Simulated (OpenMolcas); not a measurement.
# Al2H4O (SMILES [AlH2][O][AlH2]), step by step

We compute a single-point energy (HF/6-31G), then the vertical excitations (CIS(16,32)/6-31G) of Al2H4O. 

The calculation is run with OpenMolcas 26.06.

### Step 1. The structure to begin with

Al2H4O: 7 atoms, total charge 0, spin state singlet. SMILES: `[AlH2][O][AlH2]`. The shape comes from GFN2-xTB, which is rough for such elements, and wasn't checked as a minimum.

Bond lengths: Al1–O2 1.688 Å, O2–Al3 1.688 Å, Al1–H4 1.534 Å, Al1–H5 1.534 Å, Al3–H6 1.534 Å, Al3–H7 1.534 Å. Angles: Al1–O2–Al3 179.8°, O2–Al1–H4 118.7°, O2–Al1–H5 118.7°, O2–Al3–H6 118.8°, O2–Al3–H7 118.8°, H4–Al1–H5 122.6°, H6–Al3–H7 122.4°.

### Step 2. A single-point energy at HF/6-31G (RICD fitting) (run 1)

step1.input

```
>>> EXPORT MOLCAS_PRINT=2

&GATEWAY
 BasisSet
 Al.6-31G....
 Al1 -1.450980 0.294090 -0.812400 angstrom
 Al3 1.450120 -0.293200 0.811770 angstrom
 End of Basis
 BasisSet
 O.6-31G....
 O2 -0.000020 0.002620 -0.000560 angstrom
 End of Basis
 BasisSet
 H.6-31G....
 H4 -1.531380 -0.018730 -2.312370 angstrom
 H5 -2.637700 0.856580 -0.019820 angstrom
 H6 1.545510 0.053610 2.302920 angstrom
 H7 2.624450 -0.894970 0.030450 angstrom
 End of Basis
 RICD

&SEWARD

&SCF
 PrOrbitals=1 2
```

Command:

```sh
$ export MOLCAS_MEM=1860
$ pymolcas step1.input > step1.log
```

Log:

```text
--- Start Module: gateway ---
[...]
--- Stop Module: gateway /rc=_RC_ALL_IS_WELL_ ---
--- Start Module: seward ---
[...]
      Basis functions           43
--- Stop Module: seward /rc=_RC_ALL_IS_WELL_ ---
--- Start Module: scf ---
[...]
       Convergence after  12 Iterations
[...]
::    Total SCF energy                               -561.0085346748
[...]
      Total spin, S                                     0.0000000000
[...]
      Total electronic charge=   38.000000
      Total            charge=   -0.000000
[...]
      Dipole Moment (debye):
      Origin of the operator (angstrom)=   -0.0003    0.0008   -0.0003
                   X= -8.4313E-03               Y= -6.4241E-04               Z= -4.2603E-03           Total=  9.4684E-03
      Quadrupole Moment (debye*angstrom):
[...]
--- Stop Module: scf /rc=_RC_ALL_IS_WELL_ ---
[...]
```

It took 1.8 s on 1 thread of Arm Neoverse V1, shared host; peak memory 0.08 GiB.

### Step 3. The vertical excitations at CIS(16,32)/6-31G (RICD fitting) (run 2)

step2.input

```
&GATEWAY
BasisSet
Al.6-31G....
Al1 -1.450980 0.294090 -0.812400 angstrom
Al3 1.450120 -0.293200 0.811770 angstrom
End of Basis
BasisSet
O.6-31G....
O2 -0.000020 0.002620 -0.000560 angstrom
End of Basis
BasisSet
H.6-31G....
H4 -1.531380 -0.018730 -2.312370 angstrom
H5 -2.637700 0.856580 -0.019820 angstrom
H6 1.545510 0.053610 2.302920 angstrom
H7 2.624450 -0.894970 0.030450 angstrom
End of Basis
RICD
&SEWARD
&RASSCF
FileOrb=$CurrDir/step1.ScfOrb
Spin=1
Nactel=16 1 1
Inactive=11
Ras1=8
Ras2=0
Ras3=24
CIRoot=5 5 1
OrbListing=Few
OrbAppear=Compact
CIOnly
```

Command:

```sh
$ export MOLCAS_MEM=1860
$ pymolcas step2.input > step2.log
```

Log, shortened:

```text
[...]
      Basis functions           43
[...]
      Number of active orbitals                 32
[...]
      Spin quantum number                      0.0
[...]
      Active orbitals                           32
[...]
      Number of CSFs                           193
[...]
      Number of root(s) required                 5
[...]
      Natural orbitals and occupation numbers for root  1
      sym 1:   2.000000   2.000000   2.000000   2.000000   2.000000   2.000000   2.000000   2.000000   0.000000   0.000000
              -0.000000  -0.000000  -0.000000   0.000000   0.000000   0.000000  -0.000000  -0.000000   0.000000  -0.000000
               0.000000   0.000000  -0.000000  -0.000000  -0.000000  -0.000000   0.000000   0.000000   0.000000   0.000000
               0.000000  -0.000000
      Natural orbitals and occupation numbers for root  2
      sym 1:   2.000000   2.000000   2.000000   1.999825   2.000000   1.999888   1.758899   1.241388   0.758612   0.241101
               0.000000  -0.000000   0.000000  -0.000000   0.000000   0.000000   0.000000   0.000000   0.000175  -0.000000
               0.000112  -0.000000   0.000000  -0.000000  -0.000000  -0.000000   0.000000  -0.000000  -0.000000   0.000000
              -0.000000   0.000000
      Natural orbitals and occupation numbers for root  3
      sym 1:   2.000000   2.000000   2.000000   1.998528   2.000000   1.999968   1.675303   1.326200   0.324697   0.673800
               0.000000   0.000000  -0.000000   0.000032   0.000000  -0.000000  -0.000000  -0.000000   0.000000  -0.000000
               0.000000  -0.000000   0.000000  -0.000000  -0.000000   0.000000  -0.000000   0.001472   0.000000  -0.000000
              -0.000000  -0.000000
[...]
::    RASSCF root number  1 Total energy:   -561.00853491
::    RASSCF root number  2 Total energy:   -560.76492152
::    RASSCF root number  3 Total energy:   -560.76326419
::    RASSCF root number  4 Total energy:   -560.70503509
::    RASSCF root number  5 Total energy:   -560.70222600
[...]
      Total electronic charge=   38.000000
      Total            charge=   -0.000000
[...]
```

Wall time 2.7 s (1 thread of Arm Neoverse V1, shared host); peak memory 0.081 GiB.

The roots found:

| excited state | energy (eV) |
| --- | --- |
| 1 | 6.629 |
| 2 | 6.674 |
| 3 | 8.259 |
| 4 | 8.335 |

### Step 4. Outcome

| quantity | value |
| --- | --- |
| run 1, HF/6-31G: total energy | -561.00853 Eh |
| run 1, HF/6-31G: dipole moment | 0.01 D |
| run 1, HF/6-31G: HOMO energy | -10.92 eV |
| run 1, HF/6-31G: LUMO energy | 1.51 eV |
| run 1, HF/6-31G: HOMO–LUMO gap | 12.43 eV |
| run 2, CIS(16,32)/6-31G: ground-state or mean-field energy | -561.00853 Eh |
| run 2, CIS(16,32)/6-31G: dipole moment (CI density) | 0.01 D |
| run 2, CIS(16,32)/6-31G: lowest excitation energy within this active space | 6.63 eV |

**Reading.** Mulliken charges (run 1, HF/6-31G) run from -1.36 on O2 to +1.27 on Al3; they depend strongly on the basis. The basis has no diffuse functions, so Rydberg states are missing or pushed up, and the true lowest state may lie lower. Mulliken charges (run 2, CIS(16,32)/6-31G) run from -1.36 on O2 to +1.27 on Al3.
